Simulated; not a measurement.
Input (PBE0/def2-TZVP):

Input:
```yaml
crystal:
  periodic: [false, false, false]
  atoms:
    - {symbol: Si, position_ang: [0.00024619, -0.01101351, 1.17211551]}
    - {symbol: Si, position_ang: [-0.00024619, 0.01101351, -1.17211551]}
    - {symbol: H, position_ang: [-0.00038068, 1.37523852, 1.69966304]}
    - {symbol: H, position_ang: [-1.20404743, -0.71202958, 1.68030332]}
    - {symbol: H, position_ang: [1.20549084, -0.71075196, 1.67980924]}
    - {symbol: H, position_ang: [0.00038068, -1.37523852, -1.69966304]}
    - {symbol: H, position_ang: [-1.20549084, 0.71075196, -1.67980924]}
    - {symbol: H, position_ang: [1.20404743, 0.71202958, -1.68030332]}
basis:
  gaussian:
    orbitals: def2-TZVP
hamiltonian:
  xc: {name: PBE0}
relax: {f_tol: 0.003, max_steps: 100}
```

End of the output:

```
the calculation of the forces begins
reference -15846.22950651 eV, -582.3381934043 hartree; 17, 17 occupied and 93, 93 virtual orbitals, 800 factors
relax step   1: F+E_penalty+E_count = -15846.22947305 eV  Δ(F+E_penalty+E_count) = +0.000e0 eV  max|allowed force component| = 1.218e-1 eV/Å  Δτ_max = 0.0000 Å  (22 SCF iters, accepted)
these checks for a lower state are left out or cut short: starts, cluster_reference, orbital_swaps, neighbouring_geometries, increment
integrals: 0.03 GiB planned
800 factors; their error is unknown
mean field: 0.32 GiB planned
mean field evaluation 16: about -15846.2304 eV, gradient 2.4e-1 eV
mean field -15846.23054872 eV, -582.3382317048 hartree, gradient 7.5e-6 eV, S^2 0.000000; 0 other end points of the search recorded, 0 dependent functions left out
the calculation of the forces begins
reference -15846.23058219 eV, -582.3382329347 hartree; 17, 17 occupied and 93, 93 virtual orbitals, 800 factors
relax step   2: F+E_penalty+E_count = -15846.23054872 eV  Δ(F+E_penalty+E_count) = -1.076e-3 eV  max|allowed force component| = 3.279e-2 eV/Å  Δτ_max = 0.0035 Å  (21 SCF iters, accepted)
these checks for a lower state are left out or cut short: starts, cluster_reference, orbital_swaps, neighbouring_geometries, increment
integrals: 0.03 GiB planned
800 factors; their error is unknown
mean field: 0.32 GiB planned
mean field -15846.23062892 eV, -582.3382346518 hartree, gradient 1.7e-5 eV, S^2 0.000000; 0 other end points of the search recorded, 0 dependent functions left out
the calculation of the forces begins
reference -15846.23066239 eV, -582.3382358818 hartree; 17, 17 occupied and 93, 93 virtual orbitals, 800 factors
relax step   3: F+E_penalty+E_count = -15846.23062892 eV  Δ(F+E_penalty+E_count) = -8.019e-5 eV  max|allowed force component| = 3.346e-3 eV/Å  Δτ_max = 0.0016 Å  (20 SCF iters, accepted)
these checks for a lower state are left out or cut short: starts, cluster_reference, orbital_swaps, neighbouring_geometries, increment
integrals: 0.03 GiB planned
800 factors; their error is unknown
mean field: 0.32 GiB planned
mean field evaluation 32: about -15846.2306 eV, gradient 2.5e-5 eV
mean field -15846.23063111 eV, -582.3382347326 hartree, gradient 2.5e-5 eV, S^2 0.000000; 0 other end points of the search recorded, 0 dependent functions left out
the calculation of the forces begins
reference -15846.23066459 eV, -582.3382359626 hartree; 17, 17 occupied and 93, 93 virtual orbitals, 800 factors
relax step   4: F+E_penalty+E_count = -15846.23063111 eV  Δ(F+E_penalty+E_count) = -2.199e-6 eV  max|allowed force component| = 3.275e-4 eV/Å  Δτ_max = 0.0006 Å  (17 SCF iters, accepted)
integrals: 0.03 GiB planned
800 factors; their error is unknown
mean field: 0.32 GiB planned
mean field -15846.23063111 eV, -582.3382347326 hartree, gradient 2.5e-5 eV, S^2 0.000000; 1 other end points of the search recorded, 0 dependent functions left out
the calculation of the forces begins
reference -15846.23066459 eV, -582.3382359626 hartree; 17, 17 occupied and 93, 93 virtual orbitals, 800 factors
Total energy: -15846.23066459 eV, -582.3382359626 hartree
Atom 0 at     0.000246    -0.010985     1.169931 Å, force     0.000000    -0.000030    -0.000031 eV/Å
Atom 1 at    -0.000246     0.010985    -1.169931 Å, force    -0.000000     0.000030     0.000031 eV/Å
Atom 2 at    -0.000383     1.379374     1.699217 Å, force     0.000000    -0.000327     0.000138 eV/Å
Atom 3 at    -1.207622    -0.714087     1.679782 Å, force     0.000284     0.000162     0.000166 eV/Å
Atom 4 at     1.209067    -0.712806     1.679286 Å, force    -0.000284     0.000162     0.000166 eV/Å
Atom 5 at     0.000383    -1.379374    -1.699217 Å, force    -0.000000     0.000327    -0.000138 eV/Å
Atom 6 at    -1.209067     0.712806    -1.679286 Å, force     0.000284    -0.000162    -0.000166 eV/Å
Atom 7 at     1.207622     0.714087    -1.679782 Å, force    -0.000284    -0.000162    -0.000166 eV/Å
Dipole moment:     0.000000    -0.000000     0.000000 e Å
```
